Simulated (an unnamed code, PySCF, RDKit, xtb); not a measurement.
# Which structure has the formula SOF−?, part 2 of 2

Task: start from the formula SOF− (charge -1), draw up candidate structures, narrow them down in stages, and characterise the one that lies lowest at 298.15 K.

xtb, the unnamed code and PySCF; isolated molecules. Earlier steps stand in the parts before.

### 14 NMR shieldings (GIAO PBE0/pcSseg-1)

An in-house driver calls PySCF's response routines at GIAO PBE0/pcSseg-1; it has no typed input.

The program printed:

```text
coarse grid: 3800 points
cycle   1  E = -572.7065966564  dE =  2.895e-01  |g| = 9.253e-01  |ddm| = 1.904e+00
cycle   2  E = -572.2338016667  dE =  4.728e-01  |g| = 1.760e+00  |ddm| = 1.638e+00
cycle   3  E = -572.8383587807  dE = -6.046e-01  |g| = 3.495e-01  |ddm| = 1.341e+00
cycle   4  E = -572.8591286288  dE = -2.077e-02  |g| = 8.951e-02  |ddm| = 2.563e-01
cycle   5  E = -572.8603580254  dE = -1.229e-03  |g| = 2.356e-02  |ddm| = 7.958e-02
cycle   6  E = -572.8604693942  dE = -1.114e-04  |g| = 3.720e-03  |ddm| = 2.654e-02
cycle   7  E = -572.8604722127  dE = -2.819e-06  |g| = 4.888e-04  |ddm| = 2.873e-03
final grid: 34560 points
cycle   8  E = -572.8959446072  dE = -5.724e-06  |g| = 6.254e-03  |ddm| = 1.060e-02
cycle   9  E = -572.8959241271  dE =  2.048e-05  |g| = 1.221e-02  |ddm| = 1.091e-02
cycle  10  E = -572.8959509057  dE = -2.678e-05  |g| = 1.276e-03  |ddm| = 7.919e-03
cycle  11  E = -572.8959512095  dE = -3.037e-07  |g| = 1.101e-04  |ddm| = 1.120e-03
cycle  12  E = -572.8959512119  dE = -2.483e-09  |g| = 1.512e-05  |ddm| = 8.125e-05
cycle  13  E = -572.8959512120  dE = -5.900e-11  |g| = 2.461e-06  |ddm| = 1.934e-05
converged SCF energy = -572.8959512120

GIAO shielding tensors (ppm)
atom      isotropic    diamagn.    paramagn.     s11        s22        s33       span
  0 F      477.527     477.184       0.343     -0.934    320.534   1112.980   1113.913
  1 O     -194.554     399.124    -593.678  -1153.115   -212.321    781.775   1934.890
  2 S     -979.540    1050.177   -2029.716  -2630.162   -397.109     88.651   2718.812
```

Isotropic shieldings, averaged over atoms that the bond graph makes equivalent (absolute, not shifts):

```
atoms  shielding (ppm)
   F1            477.5
   O2           -194.6
   S3           -979.5
```

### 15 One electron fewer at the same geometry (PBE0/def2-TZVPD)

Input file input.yaml:

```yaml
crystal:
  periodic: [false, false, false]
  atoms:
    - {symbol: F, position_ang: [-2.000724, 1.401263, -3.322094]}
    - {symbol: O, position_ang: [-4.194622, 0.203592, -2.492622]}
    - {symbol: S, position_ang: [-2.754083, -0.132200, -2.868444]}
basis:
  gaussian: {orbitals: def2-TZVPD}
magnetization: {spin_polarized: true, initial_magnetization: 1}
hamiltonian: {xc: pbe0}
```

Command:

```bash
$ dft run input.yaml --threads 2 --pin off --max-ram 4350MiB --events-out events.jsonl --progress --plain --runs-dir runs
```

The program printed:

```text
Warning: RAYON_NUM_THREADS=2 ignored (pool sized by the plan → 2); use --threads N
[... 2 set-up lines as earlier in the session ...]
  parameter a = 0.25
  parameter kappa = 0.804
  parameter beta = 0.06672455060314922
  exchange = (1 - a)*pbe_x(kappa = kappa, mu = beta*pi^2/3) + a*exact_x
  correlation = pbe_c(beta = beta)
696 factors; their error is unknown
mean field evaluation 1: about -15585.7384 eV, gradient 4.2e1 eV
mean field evaluation 2: about -15544.3617 eV, gradient 1.1e2 eV
mean field evaluation 4: about -15591.5567 eV, gradient 9.7e0 eV
mean field evaluation 8: about -15591.8530 eV, gradient 7.3e-2 eV
mean field evaluation 16: about -15591.8966 eV, gradient 1.7e-4 eV
mean field -15591.89660484 eV, -572.9916316607 hartree, gradient 4.6e-5 eV, S^2 0.757134; 0 other end points of the search recorded, 0 dependent functions left out
reference -15591.89664433 eV, -572.9916331120 hartree; 17, 16 occupied and 109, 110 virtual orbitals, 696 factors
Total energy: -15591.89664433 eV, -572.9916331120 hartree
```

Run time: 1.9 s. Hardware: 2 threads of Intel Xeon at 2.70GHz, shared host.

Difference from the parent: 1.63 eV.

### 16 The triplet at the same geometry (PBE0/def2-TZVPD)

Input file input.yaml:

```yaml
basis:
  gaussian:
    orbitals: def2-TZVPD
crystal:
  periodic: [false, false, false]
  atoms:
    - {symbol: F, position_ang: [-2.000724, 1.401263, -3.322094]}
    - {symbol: O, position_ang: [-4.194622, 0.203592, -2.492622]}
    - {symbol: S, position_ang: [-2.754083, -0.132200, -2.868444]}
magnetization:
  spin_polarized: true
  initial_magnetization: 2
hamiltonian:
  xc: {name: PBE0}
total_charge: -1
```

Command:

```bash
$ dft run input.yaml --threads 2 --pin off --max-ram 4350MiB --events-out events.jsonl --progress --plain --runs-dir runs
```

The program printed (excerpt; [...] marks lines left out):

```text
Warning: RAYON_NUM_THREADS=2 ignored (pool sized by the plan → 2); use --threads N
[... 7 set-up lines as earlier in the session ...]
696 factors; their error is unknown
mean field evaluation 1: about -15587.6489 eV, gradient 3.1e1 eV
mean field evaluation 2: about -15574.3162 eV, gradient 7.1e1 eV
mean field evaluation 4: about -15591.9963 eV, gradient 5.3e0 eV
mean field evaluation 8: about -15592.1109 eV, gradient 1.1e-1 eV
mean field evaluation 16: about -15592.1559 eV, gradient 5.3e-4 eV
mean field -15592.15585637 eV, -573.0011589789 hartree, gradient 2.9e-5 eV, S^2 2.009019; 2 other end points of the search recorded, 0 dependent functions left out
reference -15592.15589172 eV, -573.0011602779 hartree; 18, 16 occupied and 108, 110 virtual orbitals, 696 factors
Total energy: -15592.15589172 eV, -573.0011602779 hartree
```

Run time: 2.2 s. Hardware: 2 threads of Intel Xeon at 2.70GHz, shared host.

It lies 1.37 eV above the singlet.

### 17 Stability of the closed-shell solution (PBE0/def2-SVP)

Input file calc.py:

```python
from pyscf import gto, dft

system = gto.M(
    atom='''
F     -2.000724     1.401263    -3.322094
O     -4.194622     0.203592    -2.492622
S     -2.754083    -0.132200    -2.868444
''',
    basis='def2-svp',
    charge=-1,
    spin=0,
    verbose=3,
    max_memory=3100,
)

myscf = dft.RKS(system)
myscf.xc = 'pbe0'
myscf = myscf.density_fit(auxbasis='def2-universal-jkfit')
myscf.grids.level = 3
myscf.max_cycle = 100
myscf.kernel()
if not myscf.converged:
    myscf = myscf.newton().run(myscf.mo_coeff, myscf.mo_occ)

e_final = myscf.e_tot
print('E = %.10f Eh' % e_final)
mo_i, mo_e, stable_i, stable_e = myscf.stability(internal=True, external=True, return_status=True)
print('stable: internal', stable_i, 'external', stable_e)
```

Command:

```bash
$ OMP_NUM_THREADS=2 python calc.py
```

The program printed:

```text
converged SCF energy = -572.643993501895
E = -572.6439935019 Eh
<class 'pyscf.df.df_jk.DFRKS'> wavefunction is stable in the internal stability analysis
<class 'pyscf.df.df_jk.DFRKS'> wavefunction is stable in the real -> complex stability analysis
<class 'pyscf.df.df_jk.DFRKS'> wavefunction is stable in the RHF/RKS -> UHF/UKS stability analysis
stable: internal True external True
```

### 18 Outcome

The summary covers parts 1 to 2.

```
                                                               quantity                                                                  value
                                                 lowest structure found                                                    [O-]SF, singlet, Cs
                                                                 funnel  3 starts, 2 minima at GFN2-xTB, 3 screening runs, 2 relaxed, 1 ranked
         harmonic wavenumbers, lowest and highest (B3LYP-D4/def2-TZVPD)                                                      310 and 1018 cm⁻¹
                                    rotational constants, same geometry                                             1.066, 0.2727, 0.2171 cm⁻¹
                                          HOMO energy (PBE0/def2-TZVPD)                                                                0.72 eV
                                          LUMO energy (PBE0/def2-TZVPD)                                                                4.16 eV
HOMO–LUMO gap (to an unbound level, set by the basis) (PBE0/def2-TZVPD)                                                                3.45 eV
                                  lowest excitation (TD-PBE0/def2-SVPD)                                                    2.11 eV (f = 0.000)
                           strongest of the states computed, same level                                                    3.39 eV (f = 0.057)
                    lowest triplet excitation, same level, Tamm-Dancoff                                                                1.42 eV
                                             vertical detachment energy                                                                1.63 eV
                                          vertical triplet less singlet                                                               +1.37 eV
```

In words: The lowest structure found is `[O-]SF`. Only this structure reached the final ranking, so no rival was compared at the last level. A large T1 diagnostic among the finalists warns that one reference determinant may not suffice. It concerns: the winner. In an anion, excitations above the detachment energy lie in the continuum and hang on the basis, so they needn't be bound states. Lowest found is not proven lowest: the search is finite, and each finalist counts with one conformer.
